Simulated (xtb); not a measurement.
xtb input (GFN1-xTB):

```bash
xtb mol.xyz --gfn 1 --sp --chrg -1 --uhf 0
```
mol.xyz:
```
5

C     -1.12170049    -0.06477832    -0.00321981
S      0.70892160     0.04094030     0.00203494
H     -1.49834475    -0.72773810    -0.79531264
H     -1.51919535    -0.45321230     0.94541316
H     -1.59500260     0.91457557    -0.16334069
```

End of the output:

```
         :::::::::::::::::::::::::::::::::::::::::::::::::::::
         ::                     SUMMARY                     ::
         :::::::::::::::::::::::::::::::::::::::::::::::::::::
         :: total energy              -7.575461270139 Eh    ::
         :: gradient norm              0.005749727805 Eh/a0 ::
         :: HOMO-LUMO gap              4.302463275889 eV    ::
         ::.................................................::
         :: SCC energy                -7.627218846821 Eh    ::
         :: -> electrostatic           0.180642705291 Eh    ::
         :: repulsion energy           0.052650151221 Eh    ::
         :: dispersion energy         -0.000892574539 Eh    ::
         :: halogen bond corr.         0.000000000000 Eh    ::
         :: add. restraining           0.000000000000 Eh    ::
         :: total charge              -1.000000000000 e     ::
         :::::::::::::::::::::::::::::::::::::::::::::::::::::

           -------------------------------------------------
          |                Property Printout                |
           -------------------------------------------------

    * Orbital Energies and Occupations

         #    Occupation            Energy/Eh            Energy/eV
      -------------------------------------------------------------
         1        2.0000           -0.4833342             -13.1522
         2        2.0000           -0.3800743             -10.3423
         3        2.0000           -0.2783477              -7.5742
         4        2.0000           -0.2783477              -7.5742
         5        2.0000           -0.1982548              -5.3948
         6        2.0000           -0.0708879              -1.9290
         7        2.0000           -0.0708879              -1.9290 (HOMO)
         8                          0.0872247               2.3735 (LUMO)
         9                          0.1620673               4.4101
        10                          0.1620673               4.4101
        11                          0.1674409               4.5563
        12                          0.3341646               9.0931
        13                          0.3341646               9.0931
        14                          0.3462169               9.4210
        15                          0.3462169               9.4210
        16                          0.5114105              13.9162
        17                          0.5114105              13.9162
        18                          0.5155588              14.0291
        19                          0.6798379              18.4993
      -------------------------------------------------------------
Note: The following floating-point exceptions are signalling: IEEE_DENORMAL
normal termination of xtb
                  HL-Gap            0.1581126 Eh            4.3025 eV
             Fermi-level            0.0081684 Eh            0.2223 eV

  Mulliken/CM5 charges         n(s)   n(p)   n(d)
     1C     0.00846 -0.12087   0.986  3.005  0.000
     2S    -0.80828 -0.83093   1.951  4.868 -0.010
     3H    -0.06673 -0.01607   1.067  0.000  0.000
     4H    -0.06673 -0.01607   1.067  0.000  0.000
     5H    -0.06673 -0.01607   1.067  0.000  0.000

Wiberg/Mayer (AO) data.
largest (>0.10) Wiberg bond orders for each atom

 ---------------------------------------------------------------------------
     #   Z sym  total        # sym  WBO       # sym  WBO       # sym  WBO
 ---------------------------------------------------------------------------
     1   6 C    3.976 --     2 S    0.998     3 H    0.992     5 H    0.992
                             4 H    0.992
     2  16 S    1.098 --     1 C    0.998
     3   1 H    1.037 --     1 C    0.992
     4   1 H    1.037 --     1 C    0.992
     5   1 H    1.037 --     1 C    0.992
 ---------------------------------------------------------------------------

Topologies differ in total number of bonds
Writing topology from bond orders to xtbtopo.mol

 dipole moment from electron density (au)
     X       Y       Z
  -0.9607  -0.0555  -0.0028  total (Debye):    2.446

           -------------------------------------------------
          | TOTAL ENERGY               -7.575461270139 Eh   |
          | GRADIENT NORM               0.005749727805 Eh/α |
          | HOMO-LUMO GAP               4.302463275889 eV   |
           -------------------------------------------------

------------------------------------------------------------------------
------------------------------------------------------------------------
 total:
 SCF:
```
